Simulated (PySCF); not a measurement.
**C3H4O (cyclopropanone): levels of theory compared**

Wanted: a comparison of 6 runs (HF/STO-3G, HF/3-21G, B3LYP/6-31G*, B2PLYP/6-311+G**, wB97M-V/6-311+G**, SCS-MP2/6-311+G**) of C3H4O (cyclopropanone). The job is set up through a Python script.

Program for the calculation: PySCF 2.14.0.

1 further run of the same task is left out (set aside as unsound or not needed).

## Step 1: The structure to begin with

C3H4O: 8 atoms, total charge 0, spin state singlet. SMILES: `O=C1CC1`. The O1–C2 distance was set to 2.619 Å, away from the relaxed value. At this shape a bond of the SMILES string is far longer than usual.

Bond lengths: C2–C3 1.461 Å, C2–C4 1.461 Å, C3–C4 1.559 Å, C3–H5 1.085 Å, C3–H6 1.085 Å, C4–H7 1.085 Å, C4–H8 1.085 Å. Some angles: C2–C3–C4 57.8°, C3–C2–C4 64.5°, C2–C4–C3 57.8°, C2–C3–H5 118.8°, C2–C3–H6 118.8°, C4–C3–H5 117.6°, C4–C3–H6 117.6°, C2–C4–H7 118.8°, C2–C4–H8 118.8°, C3–C4–H7 117.6°.

## Step 2: A single-point energy at HF/STO-3G (run 1)

start.xyz

```xyz
8
C3H4O
O     -3.124900     0.851757     1.447219
C     -0.817550     0.222830     0.378650
C      0.531030     0.648400     0.010540
C      0.011210    -0.796200    -0.261680
H      0.656030     1.307070    -0.842670
H      1.269970     0.777560     0.794590
H     -0.199200    -1.069440    -1.290510
H      0.414850    -1.598930     0.346710
```

run.py

```python
from pyscf import gto, scf

mol = gto.Mole()
mol.atom = 'start.xyz'
mol.basis = 'sto-3g'
mol.charge = 0
mol.max_memory = 1860
mol.verbose = 3
mol.build()

mf = scf.RHF(mol)
mf.conv_tol = 1e-10
mf.kernel()
if not mf.converged:
    mf = mf.newton().run(mf.mo_coeff, mf.mo_occ)

etot = mf.e_tot
print('Final energy', etot)
```

The run is started by

```sh
$ OMP_NUM_THREADS=1 python run.py
```

The log of the run:

```text
converged SCF energy = -188.013947020879
Final energy -188.01394702087924
```

It took 0.66 s on 1 thread of Arm Neoverse V1, shared host; peak memory 0.099 GiB.

## Step 3: The energy at HF/3-21G (run 2)

run.py

```python
from pyscf import gto

molecule = gto.M(
    atom='''
O     -3.124900     0.851757     1.447219
C     -0.817550     0.222830     0.378650
C      0.531030     0.648400     0.010540
C      0.011210    -0.796200    -0.261680
H      0.656030     1.307070    -0.842670
H      1.269970     0.777560     0.794590
H     -0.199200    -1.069440    -1.290510
H      0.414850    -1.598930     0.346710
''',
    spin=0,
    basis='3-21g',
    verbose=4,
    max_memory=1860,
)

myscf = molecule.RHF()
myscf.conv_tol = 1e-10
myscf.kernel()
if not myscf.converged:
    myscf = myscf.newton().run(myscf.mo_coeff, myscf.mo_occ)

e_final = myscf.e_tot
print('E = %.10f Eh' % e_final)
```

The run is started by

```sh
$ OMP_NUM_THREADS=1 python run.py
```

The log of the run:

```text
PySCF version 2.14.0

[INPUT] num. atoms = 8
[INPUT] num. electrons = 30
[INPUT] charge = 0
[INPUT] spin (= nelec alpha-beta = 2S) = 0
[INPUT] symmetry False subgroup None
[INPUT] Mole.unit = angstrom
[INPUT] Symbol           X                Y                Z      unit          X                Y                Z       unit  Magmom
[INPUT]  1 O     -3.124900000000   0.851757000000   1.447219000000 AA   -5.905205166653   1.609587454681   2.734847552267 Bohr   0.0
[INPUT]  2 C     -0.817550000000   0.222830000000   0.378650000000 AA   -1.544945593138   0.421087672337   0.715544797067 Bohr   0.0
[INPUT]  3 C      0.531030000000   0.648400000000   0.010540000000 AA    1.003501263928   1.225298419168   0.019917713353 Bohr   0.0
[INPUT]  4 C      0.011210000000  -0.796200000000  -0.261680000000 AA    0.021183829856  -1.504599940379  -0.494503532276 Bohr   0.0
[INPUT]  5 H      0.656030000000   1.307070000000  -0.842670000000 AA    1.239717029498   2.470004325635  -1.592415513387 Bohr   0.0
[INPUT]  6 H      1.269970000000   0.777560000000   0.794590000000 AA    2.399895486414   1.469375445417   1.501557481318 Bohr   0.0
[INPUT]  7 H     -0.199200000000  -1.069440000000  -1.290510000000 AA   -0.376433444013  -2.020948706655  -2.438710461012 Bohr   0.0
[INPUT]  8 H      0.414850000000  -1.598930000000   0.346710000000 AA    0.783952882776  -3.021539792351   0.655186944648 Bohr   0.0

nuclear repulsion = 89.1026875587376
number of shells = 28
number of NR pGTOs = 72
number of NR cGTOs = 44
basis = 3-21g
ecp = {}

******** <class 'pyscf.scf.hf.RHF'> ********
method = RHF
initial guess = minao
damping factor = 0
level_shift factor = 0
DIIS = <class 'pyscf.scf.diis.CDIIS'>
diis_start_cycle = 1
diis_space = 8
diis_damp = 0
SCF conv_tol = 1e-10
SCF conv_tol_grad = None
SCF max_cycles = 50
direct_scf = True
direct_scf_tol = 1e-13
Set gradient conv threshold to 1e-05
Initial guess from minao.
init E= -189.446201012869
  HOMO = -0.306386277786877  LUMO = -0.162318711564654  gap/eV = 3.92028
cycle= 1 E= -188.230180405367  delta_E= 1.22  |g|= 1.41  |ddm|= 2.53
  HOMO = -0.0447337494628512  LUMO = 0.032045503212792  gap/eV = 2.08927
cycle= 2 E= -181.432860836815  delta_E=  6.8  |g|= 3.01  |ddm|= 7.98
  HOMO = -0.294594771352765  LUMO = -0.108453143439064  gap/eV = 5.06517
cycle= 3 E= -188.652888226989  delta_E= -7.22  |g|= 1.09  |ddm|= 7.81
  HOMO = -0.288487597831671  LUMO = -0.0392141555148537  gap/eV = 6.78308
cycle= 4 E= -189.13082782594  delta_E= -0.478  |g|= 0.594  |ddm|= 0.749
  HOMO = -0.363188855635016  LUMO = 0.0266257966692662  gap/eV = 10.60740
cycle= 5 E= -189.355280209335  delta_E= -0.224  |g|= 0.182  |ddm|= 0.831
  HOMO = -0.361061218557637  LUMO = 0.0642709808026085  gap/eV = 11.57388
cycle= 6 E= -189.3762379687  delta_E= -0.021  |g|= 0.0835  |ddm|= 0.274
  HOMO = -0.357746432024538  LUMO = 0.0719109431772424  gap/eV = 11.69157
cycle= 7 E= -189.380210937624  delta_E= -0.00397  |g|= 0.0454  |ddm|= 0.157
  HOMO = -0.357682454318664  LUMO = 0.0666512812015578  gap/eV = 11.54671
cycle= 8 E= -189.380695778369  delta_E= -0.000485  |g|= 0.0242  |ddm|= 0.0502
  HOMO = -0.3567167633486  LUMO = 0.067488192490198  gap/eV = 11.54320
cycle= 9 E= -189.380844956729  delta_E= -0.000149  |g|= 0.00703  |ddm|= 0.0411
  HOMO = -0.357032273042328  LUMO = 0.0667520570154538  gap/eV = 11.53176
cycle= 10 E= -189.380859139924  delta_E= -1.42e-05  |g|= 0.00229  |ddm|= 0.00954
  HOMO = -0.356849905566813  LUMO = 0.0666291750046071  gap/eV = 11.52345
cycle= 11 E= -189.380860695384  delta_E= -1.56e-06  |g|= 0.000106  |ddm|= 0.00404
  HOMO = -0.356845882955894  LUMO = 0.0666267125225999  gap/eV = 11.52328
cycle= 12 E= -189.380860702879  delta_E= -7.5e-09  |g|= 1.51e-05  |ddm|= 0.000364
  HOMO = -0.356844491926988  LUMO = 0.0666293655559658  gap/eV = 11.52331
cycle= 13 E= -189.380860703047  delta_E= -1.67e-10  |g|= 5.87e-06  |ddm|= 4.78e-05
  HOMO = -0.356843923177762  LUMO = 0.0666289246194856  gap/eV = 11.52328
cycle= 14 E= -189.380860703061  delta_E= -1.46e-11  |g|= 5.56e-07  |ddm|= 1.12e-05
  HOMO = -0.356843825021022  LUMO = 0.0666290431136374  gap/eV = 11.52328
Extra cycle  E= -189.380860703061  delta_E= -1.14e-13  |g|= 2.33e-07  |ddm|= 1.15e-06
converged SCF energy = -189.380860703061
E = -189.3808607031 Eh
```

It took 0.85 s on 1 thread of Arm Neoverse V1, shared host; peak memory 0.12 GiB.

Runs 3 to 5 aren't shown in full; the table further down has their settings and results.

## Step 4: A single-point energy at SCS-MP2/6-311+G(d,p) (run 6)

run.py

```python
from pyscf import gto, scf, mp

system = gto.Mole()
system.atom = '''
O       -3.124900       0.851757       1.447219
C       -0.817550       0.222830       0.378650
C        0.531030       0.648400       0.010540
C        0.011210      -0.796200      -0.261680
H        0.656030       1.307070      -0.842670
H        1.269970       0.777560       0.794590
H       -0.199200      -1.069440      -1.290510
H        0.414850      -1.598930       0.346710
'''
system.verbose = 3
system.max_memory = 1860
system.basis = '6-311+g**'
system.build()

hf = scf.RHF(system)
hf.conv_tol = 1e-10
hf.kernel()
if not hf.converged:
    hf = hf.newton().run(hf.mo_coeff, hf.mo_occ)

pt = mp.MP2(hf, frozen=4).run()
etot = hf.e_tot + 1.2 * pt.e_corr_os + pt.e_corr_ss / 3
print('Final energy', etot)
```

The run is started by

```sh
$ OMP_NUM_THREADS=1 python run.py
```

The log of the run:

```text
converged SCF energy = -190.489253092006
E(RMP2) = -191.033225068749  E_corr = -0.543971976743839
E(SCS-RMP2) = -191.035832131545  E_corr = -0.546579039539646
Final energy -191.03583213154522
```

Wall time 4.2 s (1 thread of Arm Neoverse V1, shared host); peak memory 0.32 GiB.

## Step 5: The series

| run | level | integration grid | frozen core orbitals | energy (Eh) | dipole moment (D) of the reference | HOMO energy (eV) | LUMO energy (eV) | wall time |
| --- | --- | --- | --- | --- | --- | --- | --- | --- |
| 1 | HF/STO-3G | – | – | -188.013947 | 2.08 | -7.90 | 5.48 | 0.66 s |
| 2 | HF/3-21G | – | – | -189.380861 | 3.43 | -9.71 | 1.81 | 0.85 s |
| 3 | B3LYP/6-31G* (spherical functions) | 5 | – | -191.545806 | 6.34 | -6.17 | -3.77 | 23 s |
| 4 | B2PLYP/6-311+G** | 5 | 4 | -191.418958 | 5.30 | -8.53 | -2.38 | 31 s |
| 5 | wB97M-V/6-311+G** | 5 | – | -191.533245 | 5.99 | -9.92 | -2.06 | 2.4 min |
| 6 | SCS-MP2/6-311+G** | – | 4 | -191.035832 | 3.63 | -9.91 | 1.15 | 4.2 s |

## Step 6: Summary of results

| quantity | value |
| --- | --- |
| run 6: total energy | -191.03583 Eh |
| run 6: dipole moment (Hartree–Fock density) | 3.63 D |
| run 6: HOMO energy (Hartree–Fock orbitals) | -9.91 eV |
| run 6: LUMO energy (Hartree–Fock orbitals) | 1.15 eV |
| run 6: HOMO–LUMO gap (Hartree–Fock orbitals) | 11.06 eV |
| run 6: correlation energy (4 core orbitals frozen) | -546.6 mEh |

**Reading.** Over runs 1, 2, 3, 4, 5 the dipole moment (its size) runs from 2.08 D (HF/STO-3G) to 6.34 D (B3LYP/6-31G*). The two ends differ in method and basis. Over runs 1, 2, 3, 4, 5 the HOMO–LUMO gap runs from 2.39 eV (B3LYP/6-31G*) to 13.38 eV (HF/STO-3G). Totals of different functionals can't be ranked against each other. In run 1 the basis is minimal, so the values are rough. In runs 1, 2, 3, 4, 5, 6 a closed-shell determinant meets a far-stretched bond, which it describes badly. All runs together took 3.4 min, the longest 2.4 min.
